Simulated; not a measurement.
**Nudged elastic band run: C2H4FNS**

Input file:

```yaml
crystal:
  periodic: [false, false, false]
  atoms:
    - { symbol: "N", position_ang: [-1.286381, -0.250498, 0.196486] }
    - { symbol: C, position_ang: [-0.093377, 0.224818, 0.567299] }
    - { symbol: S, position_ang: [0.252184, 0.964377, 2.011562] }
    - { symbol: C, position_ang: [0.993354, 0.035673, -0.473954] }
    - { symbol: F, position_ang: [0.500969, -0.600508, -1.61675] }
    - { symbol: H, position_ang: [-1.396672, -0.686043, -0.709947] }
    - { symbol: H, position_ang: [-2.075492, -0.171546, 0.823059] }
    - { symbol: H, position_ang: [1.798284, -0.573721, -0.053154] }
    - { symbol: H, position_ang: [1.395732, 1.011148, -0.761601] }
basis:
  gaussian: { orbitals: "6-31G*" }
hamiltonian:
  xc: b3lyp
  dispersion: d4
neb:
  order_check: false
  images: 1
  f_tol: 0.03
  max_iterations: 60
  initial_path: idpp
  climbing: false
  final_atoms:
    - { symbol: "N", position_ang: [-1.28636036, -0.24996561, 0.19626182] }
    - { symbol: C, position_ang: [-0.09323241, 0.22447885, 0.56749946] }
    - { symbol: S, position_ang: [0.25221422, 0.96317918, 2.01231675] }
    - { symbol: C, position_ang: [0.99331153, 0.03562117, -0.4738711] }
    - { symbol: F, position_ang: [0.50104231, -0.60177939, -1.61598225] }
    - { symbol: H, position_ang: [-2.07553719, -0.17110801, 0.8227197] }
    - { symbol: H, position_ang: [-1.39636226, -0.68533595, -0.71038226] }
    - { symbol: H, position_ang: [1.79901475, -0.57271143, -0.05303153] }
    - { symbol: H, position_ang: [1.39451041, 1.01132119, -0.76253059] }
```

Command:

```bash
$ dft run input.yaml --threads 1 --pin off --max-ram 2048MiB --backend cpu --events-out ev --progress --plain --runs-dir out
```

Output, in part (warnings, iteration lines, the closing report on the highest movable image, with atoms numbered from 0):

```
NEB end point (image 0): max|allowed force component| = 5.325e-3 eV/Å (the criterion of neb.relax_end_points is 1.000e-2)
NEB end point (image 2): max|allowed force component| = 1.224e-3 eV/Å (the criterion of neb.relax_end_points is 1.000e-2)
NEB iter   1: max|band force component| = 3.060e0 eV/Å  barrier→ = 1.6167 eV  barrier← = 1.6167 eV  Δτ_max = 0.1554 Å  (84 SCF iters)
NEB iter   2: max|band force component| = 1.563e0 eV/Å  barrier→ = 1.4842 eV  barrier← = 1.4842 eV  Δτ_max = 0.0675 Å  (32 SCF iters)
NEB iter   3: max|band force component| = 5.208e-1 eV/Å  barrier→ = 1.4215 eV  barrier← = 1.4215 eV  Δτ_max = 0.0452 Å  (31 SCF iters)
NEB iter   4: max|band force component| = 6.252e-1 eV/Å  barrier→ = 1.3784 eV  barrier← = 1.3784 eV  Δτ_max = 0.0233 Å  (32 SCF iters)
NEB iter   5: max|band force component| = 8.054e-1 eV/Å  barrier→ = 1.3514 eV  barrier← = 1.3514 eV  Δτ_max = 0.0468 Å  (31 SCF iters)
NEB iter   6: max|band force component| = 1.000e0 eV/Å  barrier→ = 1.2965 eV  barrier← = 1.2965 eV  Δτ_max = 0.0467 Å  (31 SCF iters)
NEB iter   7: max|band force component| = 9.836e-1 eV/Å  barrier→ = 1.2405 eV  barrier← = 1.2405 eV  Δτ_max = 0.0467 Å  (30 SCF iters)
NEB iter   8: max|band force component| = 7.475e-1 eV/Å  barrier→ = 1.1890 eV  barrier← = 1.1890 eV  Δτ_max = 0.0936 Å  (31 SCF iters)
NEB iter   9: max|band force component| = 2.295e-1 eV/Å  barrier→ = 1.1381 eV  barrier← = 1.1381 eV  Δτ_max = 0.0272 Å  (29 SCF iters)
NEB iter  10: max|band force component| = 2.025e-1 eV/Å  barrier→ = 1.1350 eV  barrier← = 1.1350 eV  Δτ_max = 0.0044 Å  (30 SCF iters)
NEB iter  11: max|band force component| = 9.889e-2 eV/Å  barrier→ = 1.1340 eV  barrier← = 1.1341 eV  Δτ_max = 0.0026 Å  (27 SCF iters)
NEB iter  12: max|band force component| = 2.643e-2 eV/Å  barrier→ = 1.1339 eV  barrier← = 1.1339 eV  Δτ_max = 0.0000 Å  (55 SCF iters)
Total energy: -17180.33046323 eV, -631.3654992776 hartree
Atom 0 at    -1.343285    -0.446952     0.495166 Å, force     0.002418    -0.000116     0.005189 eV/Å
Atom 1 at    -0.035217     0.089240     0.709979 Å, force    -0.000962    -0.003863    -0.017431 eV/Å
Atom 2 at     0.514493     0.527774     2.176614 Å, force    -0.004085    -0.000235    -0.001120 eV/Å
Atom 3 at     0.861424     0.239746    -0.511978 Å, force    -0.013459    -0.001714    -0.009083 eV/Å
Atom 4 at     0.197730    -0.153825    -1.670267 Å, force     0.013969     0.006711     0.026554 eV/Å
Atom 5 at    -1.235080    -1.344864     0.012861 Å, force     0.004939    -0.005675    -0.001008 eV/Å
Atom 6 at    -1.804720     0.136422    -0.210031 Å, force    -0.001708     0.008562     0.003647 eV/Å
Atom 7 at     1.759655    -0.378111    -0.396053 Å, force    -0.001522    -0.002967    -0.002192 eV/Å
Atom 8 at     1.173600     1.284271    -0.623292 Å, force     0.000410    -0.000704    -0.004557 eV/Å
Dipole moment:     0.100316    -0.046177    -0.489297 e Å
```

The forces met the threshold. The dihedral H7–N1–C2–S3 jumps by 125° between images 0 and 1, so the path isn't resolved there. No image climbed, so the highest image needn't sit at the top of the path. So few images can step over the top or miss a turn of the path.

Final band (atoms are numbered from 1 in the order of the input):

| image | path coordinate (Å) | energy (kJ/mol) | dihedral H7–N1–C2–S3 (°) |
| --- | --- | --- | --- |
| 0 | 0.00 | 0.0 | 0 |
| 1 | 1.71 | 109.4 | 125 |
| 2 | 3.42 | 0.0 | 180 |

Time of the run: 47 s on 1 thread of Arm Neoverse V2, on a shared host, peak memory 0.27 GiB.
